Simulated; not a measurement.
Results at the PBE0-D4/def2-TZVP geometry: size of the dipole moment (PBE/def2-TZVPP) 1.74 D; LUMO energy (B3LYP/def2-TZVPP) 0.24 eV; LUMO energy (PBE/def2-TZVPP) -0.38 eV.

Each molecule was computed in one conformer, which needn't be the lowest.

Which molecule gave them?
A. `CCC=O`
B. `C#COC=C`
C. `CCCSC`
D. `CCCCS`

D. The others give `CCC=O`: 2.77, -0.98, -1.89; `C#COC=C`: 1.11, -0.26, -1.03; `CCCSC`: 1.57, 0.71, 0.12.

B3LYP here is the variant with VWN-RPA as its local correlation; programs differ in this.

Wall-clock times of runs on species here: PBE0-D4/def2-TZVP vibrational analysis (3 runs), 49 s to 4.7 min each. They ran on 4 threads of various Arm Neoverse and Intel Xeon processors. Shared hosts; development build.
